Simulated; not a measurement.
Input:

Input:
```yaml
crystal:
  periodic: [false, false, false]
  atoms:
    - {symbol: C, position_ang: [0.13152232, 0.38672480, 0.01599482]}
    - {symbol: C, position_ang: [1.26715633, -0.26934746, -0.00652910]}
    - {symbol: F, position_ang: [-1.14692546, -0.29258346, -0.01565564]}
    - {symbol: H, position_ang: [-0.14655768, 1.44553984, 0.05762139]}
    - {symbol: H, position_ang: [2.07681501, 0.48344726, 0.02648506]}
basis:
  gaussian:
    orbitals: def2-TZVPD
hamiltonian:
  xc: {name: B2GP-PLYP}
total_charge: -1
magnetization: {spin_polarized: false}
correlation: {electrons: outside_noble_gas}
```

Q: Predict the final energy.

A: -177.10138 Eh (B2GP-PLYP/def2-TZVPD). The basis has 132 functions.
